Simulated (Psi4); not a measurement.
# M06-2X/6-31G(d) (spherical functions) run of C2H6O2 (SMILES OCCO)

Aim: the energy change on altering one bond length of C2H6O2 at M06-2X/6-31G* (spherical functions), from 2 runs. 

The results are computed with Psi4 1.11.

1 further run of the same task is left out (set aside as unsound or not needed).

## 1. The molecule

The species is C2H6O2 (10 atoms), meant as a singlet with charge 0. SMILES: `OCCO`. The coordinates come from a PBE0-D4/def2-TZVP relaxation. This is a higher conformer, about 11 kJ/mol above the lowest found by a separate search.

Bond lengths: O1–C2 1.411 Å, C2–C3 1.514 Å, C3–O4 1.410 Å, O1–H5 0.959 Å, C2–H6 1.098 Å, C2–H7 1.101 Å, C3–H8 1.098 Å, C3–H9 1.092 Å, O4–H10 0.960 Å. Some angles: O1–C2–C3 107.6°, C2–C3–O4 111.8°, O1–C2–H6 112.0°, O1–C2–H7 111.2°, C3–C2–H6 109.0°, C3–C2–H7 109.3°, C2–O1–H5 108.9°, C2–C3–H8 109.3°, C2–C3–H9 109.4°, O4–C3–H8 112.0°.

## 2. Energy and forces at M06-2X/6-31G(d) (spherical functions)

Contents of calc.py:

```python
import psi4

psi4.set_memory(1600000000)
psi4.set_num_threads(1)
psi4.set_output_file('psi4.out', False)

mol = psi4.geometry("""
0 1
O
C 1 1.41056
C 2 1.514098 1 107.62417
O 3 1.409914 2 111.78173 1 -179.70203
H 1 0.959002 2 108.86231 3 175.41062
H 2 1.097721 1 111.99871 5 55.65729
H 2 1.101481 6 107.71618 1 122.57575
H 3 1.097618 4 112.04905 2 123.14057
H 3 1.091834 8 107.48727 4 -116.83034
H 4 0.960239 3 108.5172 9 171.81446
units angstrom
symmetry c1
""")

psi4.set_options({
    'reference': 'rks',
    'puream': True,
    'e_convergence': 1e-09,
    'd_convergence': 1e-08,
    'scf_type': 'pk',
    'dft_radial_points': 99,
    'dft_spherical_points': 590,
})

energy_value = psi4.gradient("m06-2x/6-31G*")
print('gradient / Eh bohr^-1')
print(energy_value.np.round(6))
```

Run with:

```
$ python calc.py
```

psi4.out (excerpt; [...] marks lines left out):

```text
[...]
  Running in c1 symmetry.
[...]
  Nuclear repulsion =  130.713649854671758
[...]
  Multiplicity = 1
[...]
  Nalpha       = 17
  Nbeta        = 17
[...]
    Number of basis functions: 68
[...]
   @RKS iter   1:  -229.96385445169611   -3.99940e-01   8.95354e-03 ADIIS/DIIS
[...]
   @RKS iter  11:  -230.12952840931513   -2.24532e-12   4.27159e-09 DIIS
[...]
    Orbital Energies [Eh]
    ---------------------
    Doubly Occupied:
       1A    -19.631818     2A    -19.629336     3A    -10.583409
       4A    -10.578638     5A     -1.148219     6A     -1.135984
       7A     -0.831332     8A     -0.703916     9A     -0.605301
      10A     -0.573512    11A     -0.530646    12A     -0.503073
      13A     -0.469016    14A     -0.420405    15A     -0.392717
      16A     -0.344663    17A     -0.341400
[...]
  @RKS Final Energy:  -230.12952840931513
   => Energetics <=
    Nuclear Repulsion Energy =            130.7136498546717576
    One-Electron Energy =                -572.8071989720160673
    Two-Electron Energy =                 226.5315271890765985
    DFT Exchange-Correlation Energy =     -14.5675064810474257
    Empirical Dispersion Energy =           0.0000000000000000
    VV10 Nonlocal Energy =                  0.0000000000000000
    Total Energy =                       -230.1295284093151281
[...]
 Multipole Moments:
 ------------------------------------------------------------------------------------
     Multipole            Electronic (a.u.)      Nuclear  (a.u.)        Total (a.u.)
 ------------------------------------------------------------------------------------
 L = 1.  Multiply by 2.5417464519 to convert [e a0] to [Debye]
 Dipole X            :         -0.1613066            0.6209002            0.4595936
 Dipole Y            :         -0.2879187            1.0862101            0.7982914
 Dipole Z            :         -0.0519756            0.0290034           -0.0229722
 Magnitude           :                                                    0.9214245
[...]
  -Total Gradient:
     Atom            X                  Y                   Z
    ------   -----------------  -----------------  -----------------
       1       -0.000498265123     0.007851107974    -0.001181187934
       2        0.000186424471    -0.004154259641     0.001172803164
       3       -0.000411960882     0.003716836472    -0.000010031279
       4        0.006686896190     0.001545187972     0.000566400333
       5        0.000477187042    -0.006397605617     0.001823192631
       6        0.000487314991    -0.000159315876    -0.000892271361
       7       -0.000591520571    -0.000417575292    -0.001016427754
       8       -0.000702574118     0.000162620775     0.000825358422
       9        0.000538619614     0.000033848101     0.000362060359
      10       -0.006173220379    -0.002167019306    -0.001720564174
[...]
```

On the terminal:

```text
gradient / Eh bohr^-1
[[-4.980e-04  7.851e-03 -1.181e-03]
 [ 1.860e-04 -4.154e-03  1.173e-03]
 [-4.120e-04  3.717e-03 -1.000e-05]
 [ 6.687e-03  1.545e-03  5.660e-04]
 [ 4.770e-04 -6.398e-03  1.823e-03]
 [ 4.870e-04 -1.590e-04 -8.920e-04]
 [-5.920e-04 -4.180e-04 -1.016e-03]
 [-7.030e-04  1.630e-04  8.250e-04]
 [ 5.390e-04  3.400e-05  3.620e-04]
 [-6.173e-03 -2.167e-03 -1.721e-03]]
```

Wall time 32 s (1 thread of Intel Xeon Platinum 8488C (Sapphire Rapids), shared host); peak memory 1.1 GiB.

## 3. The distorted shape

Contents of c2h6o2.json:

```json
{
  "schema_name": "qcschema_input",
  "schema_version": 1,
  "molecule": {
    "schema_name": "qcschema_molecule",
    "schema_version": 2,
    "symbols": ["O", "C", "C", "O", "H", "H", "H", "H", "H", "H"],
    "geometry": [-3.48331516, 0.0889324, 0.1472399, -0.92991722, 0.8486023, 0.05596613, 0.59339101, -1.05132834, 1.55810943, 3.18628423, -0.43905708, 1.58626634, -4.49753117, 1.34276568, -0.67951528, -0.6506157, 2.73454898, 0.87346165, -0.01851932, 0.91198183, -2.49103698, 0.25078366, -2.95428255, 0.80732124, -0.03815546, -1.03677745, 3.52229076, 3.85203474, -0.67376106, -0.08538539],
    "molecular_charge": 0,
    "molecular_multiplicity": 1,
    "fix_symmetry": "c1",
    "fix_com": true,
    "fix_orientation": true
  },
  "driver": "gradient",
  "model": {
    "method": "m06-2x",
    "basis": "6-31G*"
  },
  "keywords": {
    "puream": true,
    "e_convergence": 1e-09,
    "d_convergence": 1e-08,
    "scf_type": "pk",
    "dft_radial_points": 99,
    "dft_spherical_points": 590,
    "scf_properties": ["MULLIKEN_CHARGES", "LOWDIN_CHARGES", "QUADRUPOLE"]
  }
}
```

Run with:

```
$ psi4 --qcschema c2h6o2.json -n 1 --memory 1600MB
```

stdout (excerpt; [...] marks lines left out):

```text
[...]
  Running in c1 symmetry.
[...]
  Nuclear repulsion =  129.480753398464117
[...]
  Multiplicity = 1
[...]
  Nalpha       = 17
  Nbeta        = 17
[...]
    Number of basis functions: 68
[...]
   @RKS iter   1:  -229.92219660312304   -4.97732e-01   9.02612e-03 DIIS/ADIIS
[...]
   @RKS iter  12:  -230.09474980335432   -3.97904e-13   2.09553e-09 DIIS
[...]
  @RKS Final Energy:  -230.09474980335432
   => Energetics <=
    Nuclear Repulsion Energy =            129.4807533984641168
    One-Electron Energy =                -570.2480706487667703
    Two-Electron Energy =                 225.1958438081651082
    DFT Exchange-Correlation Energy =     -14.5232763612167641
    Empirical Dispersion Energy =           0.0000000000000000
    VV10 Nonlocal Energy =                  0.0000000000000000
    Total Energy =                       -230.0947498033543184
[...]
  Mulliken Charges: (a.u.)
   Center  Symbol    Alpha    Beta     Spin     Total
       1     O     4.32356  4.32356  0.00000 -0.64712
       2     C     3.00741  3.00741  0.00000 -0.01482
       3     C     3.02332  3.02332  0.00000 -0.04665
       4     O     4.33008  4.33008  0.00000 -0.66016
       5     H     0.28437  0.28437  0.00000  0.43126
       6     H     0.41907  0.41907  0.00000  0.16186
       7     H     0.48966  0.48966  0.00000  0.02067
       8     H     0.42148  0.42148  0.00000  0.15703
       9     H     0.40963  0.40963  0.00000  0.18074
      10     H     0.29141  0.29141  0.00000  0.41719
[...]
  -Total Gradient:
     Atom            X                  Y                   Z
    ------   -----------------  -----------------  -----------------
       1       -0.016010888034     0.002672176251    -0.000499356379
       2       -0.009965724389     0.001161050233     0.063158921880
       3       -0.005104748115     0.003722304753     0.007121367839
       4        0.002516267099    -0.001761483547    -0.008280946692
       5        0.003584926300    -0.005400764448     0.003197367145
       6       -0.001839352087    -0.000984393690     0.007443543552
       7        0.025610466609     0.000864094809    -0.078476413288
       8        0.000875570254     0.000565433791    -0.000096626403
       9        0.001316109788    -0.001582044800    -0.000688279185
      10       -0.000948349875     0.000757998791     0.007133209556
[...]
```

Run time: 34 s. Hardware: 1 thread of Intel Xeon Platinum 8488C (Sapphire Rapids), shared host; peak memory 1.1 GiB.

## 4. Summary of results

At M06-2X/6-31G* (spherical functions):

| quantity | value |
| --- | --- |
| first shape: total energy | -230.12953 Eh |
| first shape: dipole moment | 2.34 D |
| first shape: HOMO energy | -9.29 eV |
| first shape: LUMO energy | 3.05 eV |
| first shape: HOMO–LUMO gap | 12.34 eV |
| first shape: largest force on an atom | 0.409 eV/Å |
| distorted shape: total energy | -230.09475 Eh |
| distorted shape: dipole moment | 1.96 D |
| distorted shape: HOMO energy | -9.10 eV |
| distorted shape: LUMO energy | 2.50 eV |
| distorted shape: HOMO–LUMO gap | 11.60 eV |
| distorted shape: largest force on an atom | 4.245 eV/Å |
| energy change with the C2–H7 bond stretched from 1.101 to 1.432 Å | 0.946 eV |

What this shows: With the C2–H7 bond stretched from 1.101 to 1.432 Å the energy rises by 0.95 eV (21.8 kcal/mol). The first shape isn't relaxed at this level, so the change isn't measured from a minimum. The largest force (first shape) is 0.41 eV/Å: the shape isn't a stationary point for this species at this level. Mulliken charges (distorted shape) run from -0.66 on O4 to +0.43 on H5; they depend strongly on the basis.
